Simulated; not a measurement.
Breaking the N1–N2 bond in N2 (multiplicity 1 held). Energies count from the point at 1.091 Å.


R- and RO- levels are restricted; in cc, def2 and unpolarised 6-31G sets they are followed outwards from rest. Active spaces are followed from rest. Curves can end on different states.

Cores are frozen in the correlated methods.

Codes used: the program. Values without a source in brackets are computed.

R-PBE/cc-pVTZ gives 384.87 kcal/mol for the energy at R = 4.364 Å.

Task: Where do these levels fall relative to PBE: R-r2SCAN/cc-pVTZ, R-B3LYP/cc-pVTZ, R-wB97X-V/cc-pVTZ, R-CCSD(T)/cc-pVTZ, SC-NEVPT2 on CASSCF(10,8)/cc-pVTZ, FIC-MRCISD+Q on CASSCF(10,8)/cc-pVTZ.

Result: R-r2SCAN/cc-pVTZ 31.68; R-B3LYP/cc-pVTZ 60.25; R-wB97X-V/cc-pVTZ 175.90; R-CCSD(T)/cc-pVTZ -588.07; SC-NEVPT2 on CASSCF(10,8)/cc-pVTZ -167.93; FIC-MRCISD+Q on CASSCF(10,8)/cc-pVTZ -169.05 kcal/mol. 3 of 6 lie above PBE; the widest gap is to R-CCSD(T)/cc-pVTZ. That curve has turned over and at 4.364 Å lies below its own energy at 1.091 Å, which is a failure of restricted coupled cluster on a broken bond and not the bond's true energy.

Doubts at one or more of the structures used: a restricted determinant that unrestricted orbitals would lower (R-PBE/cc-pVTZ, R-r2SCAN/cc-pVTZ, R-B3LYP/cc-pVTZ, R-wB97X-V/cc-pVTZ, R-CCSD(T)/cc-pVTZ); other coupled-cluster roots lie near (R-CCSD(T)/cc-pVTZ); T1 above 0.05 (R-CCSD(T)/cc-pVTZ).
